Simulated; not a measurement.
Born–Oppenheimer molecular dynamics of AlBFH₃ (6 atoms, charge 0, multiplicity 1). It starts from a relaxed structure.

The calculation used RKS B3LYP/6-31G.

```
ensemble        : NVT, Nosé–Hoover chain
time step       : 1 fs
steps asked     : 150
set temperature : 1000 K
thermostat      : time constant 20 fs, chain length 3
seed            : 227387
```

Frames 1 fs apart, positions in Å, forces in eV/Å.

Velocities at 40.0 fs (Å/ps):

```
B 3.19 -11.83 4.63
Al -2.06 2.78 -2.25
F 0.02 3.03 -1.94
H 79.04 13.87 -19.97
H -43.49 7.28 24.94
H -14.95 -25.89 42.39
```

```xyz
6
Properties=species:S:1:pos:R:3:forces:R:3 time_fs=40.0 energy_less_start_eV=0.364 T=1479
B -0.770 0.346 -0.677 0.10 1.99 0.04
Al 0.663 -0.298 0.679 -0.11 -1.02 -0.57
F 1.192 -1.932 0.365 0.13 0.57 0.43
H -0.964 1.597 -0.742 -0.06 -1.44 -0.16
H -1.296 -0.420 -1.372 -0.70 -0.27 -0.63
H 1.142 0.623 1.814 0.64 0.18 0.89
6
Properties=species:S:1:pos:R:3:forces:R:3 time_fs=41.0 energy_less_start_eV=0.361 T=1512
B -0.767 0.336 -0.672 0.15 2.21 -0.16
Al 0.661 -0.295 0.676 0.05 -1.04 -0.22
F 1.192 -1.929 0.363 0.16 0.56 0.40
H -0.885 1.605 -0.762 -0.20 -1.58 -0.15
H -1.343 -0.414 -1.350 -0.68 -0.21 -0.52
H 1.130 0.597 1.861 0.52 0.05 0.65
6
Properties=species:S:1:pos:R:3:forces:R:3 time_fs=42.0 energy_less_start_eV=0.340 T=1570
B -0.763 0.326 -0.668 0.04 2.07 -0.51
Al 0.659 -0.293 0.674 0.23 -1.01 0.23
F 1.192 -1.925 0.361 0.18 0.54 0.37
H -0.807 1.596 -0.785 -0.35 -1.52 -0.16
H -1.397 -0.410 -1.333 -0.47 0.03 -0.24
H 1.123 0.572 1.914 0.37 -0.11 0.31
6
Properties=species:S:1:pos:R:3:forces:R:3 time_fs=43.0 energy_less_start_eV=0.327 T=1611
B -0.760 0.319 -0.664 -0.21 1.66 -0.90
Al 0.657 -0.291 0.672 0.40 -0.98 0.72
F 1.192 -1.921 0.360 0.21 0.50 0.34
H -0.732 1.574 -0.809 -0.49 -1.27 -0.19
H -1.456 -0.406 -1.318 -0.13 0.35 0.10
H 1.119 0.546 1.971 0.22 -0.26 -0.07
6
Properties=species:S:1:pos:R:3:forces:R:3 time_fs=44.0 energy_less_start_eV=0.338 T=1600
B -0.757 0.313 -0.660 -0.53 1.10 -1.21
Al 0.655 -0.290 0.669 0.54 -0.97 1.18
F 1.193 -1.917 0.359 0.24 0.46 0.30
H -0.661 1.539 -0.835 -0.59 -0.84 -0.26
H -1.516 -0.398 -1.302 0.25 0.62 0.41
H 1.118 0.518 2.027 0.09 -0.37 -0.42
6
Properties=species:S:1:pos:R:3:forces:R:3 time_fs=45.0 energy_less_start_eV=0.377 T=1533
B -0.754 0.308 -0.658 -0.84 0.49 -1.37
Al 0.653 -0.288 0.668 0.64 -0.99 1.59
F 1.193 -1.913 0.357 0.27 0.40 0.25
H -0.596 1.496 -0.864 -0.62 -0.27 -0.38
H -1.574 -0.384 -1.282 0.57 0.80 0.62
H 1.117 0.485 2.079 -0.02 -0.43 -0.71
6
Properties=species:S:1:pos:R:3:forces:R:3 time_fs=46.0 energy_less_start_eV=0.429 T=1436
B -0.752 0.304 -0.657 -1.10 -0.06 -1.36
Al 0.652 -0.287 0.666 0.68 -1.02 1.91
F 1.194 -1.908 0.356 0.30 0.33 0.20
H -0.536 1.450 -0.896 -0.58 0.32 -0.54
H -1.627 -0.363 -1.256 0.80 0.85 0.71
H 1.116 0.449 2.125 -0.09 -0.43 -0.93
6
Properties=species:S:1:pos:R:3:forces:R:3 time_fs=47.0 energy_less_start_eV=0.470 T=1358
B -0.751 0.299 -0.657 -1.25 -0.38 -1.23
Al 0.651 -0.287 0.666 0.67 -1.05 2.15
F 1.195 -1.904 0.355 0.33 0.25 0.15
H -0.483 1.407 -0.933 -0.50 0.78 -0.69
H -1.672 -0.333 -1.223 0.88 0.80 0.70
H 1.115 0.408 2.162 -0.14 -0.40 -1.07
6
Properties=species:S:1:pos:R:3:forces:R:3 time_fs=48.0 energy_less_start_eV=0.477 T=1338
B -0.751 0.294 -0.658 -1.20 -0.32 -1.04
Al 0.650 -0.287 0.666 0.62 -1.07 2.29
F 1.196 -1.899 0.355 0.36 0.16 0.09
H -0.434 1.372 -0.978 -0.43 0.92 -0.79
H -1.708 -0.296 -1.183 0.81 0.64 0.58
H 1.111 0.364 2.189 -0.16 -0.32 -1.14
6
Properties=species:S:1:pos:R:3:forces:R:3 time_fs=49.0 energy_less_start_eV=0.451 T=1381
B -0.752 0.289 -0.661 -0.89 0.12 -0.86
Al 0.649 -0.287 0.667 0.52 -1.08 2.32
F 1.197 -1.894 0.354 0.40 0.06 0.03
H -0.389 1.346 -1.029 -0.44 0.71 -0.76
H -1.737 -0.253 -1.139 0.56 0.40 0.40
H 1.107 0.316 2.204 -0.15 -0.22 -1.12
6
Properties=species:S:1:pos:R:3:forces:R:3 time_fs=50.0 energy_less_start_eV=0.412 T=1444
B -0.753 0.284 -0.664 -0.33 0.80 -0.74
Al 0.648 -0.288 0.669 0.39 -1.07 2.24
F 1.198 -1.889 0.353 0.42 -0.05 -0.04
H -0.348 1.327 -1.088 -0.53 0.27 -0.61
H -1.760 -0.206 -1.090 0.17 0.13 0.17
H 1.101 0.267 2.209 -0.12 -0.09 -1.03
6
Properties=species:S:1:pos:R:3:forces:R:3 time_fs=51.0 energy_less_start_eV=0.386 T=1482
B -0.756 0.280 -0.667 0.33 1.49 -0.70
Al 0.648 -0.289 0.672 0.24 -1.06 2.05
F 1.199 -1.884 0.352 0.45 -0.16 -0.10
H -0.313 1.310 -1.152 -0.66 -0.21 -0.38
H -1.782 -0.158 -1.040 -0.28 -0.12 -0.03
H 1.094 0.217 2.204 -0.07 0.06 -0.84
```

Of the whole run (150 fs, mean temperature of the second half 1227 K): The conserved energy stayed within 1 meV per atom of its start (net change 0.64 meV per atom), so the integration is sound. The mean temperature of the second half is 23 % above the set value. A run of 0.15 ps of so small a system gives no equilibrium averages. Limits of this set-up: no polarisation functions.

Time of the run: 2.3 min on 1 thread of Intel(R) Xeon(R) CPU @ 2.60GHz (Ice Lake), on a shared host, peak memory 0.11 GiB.
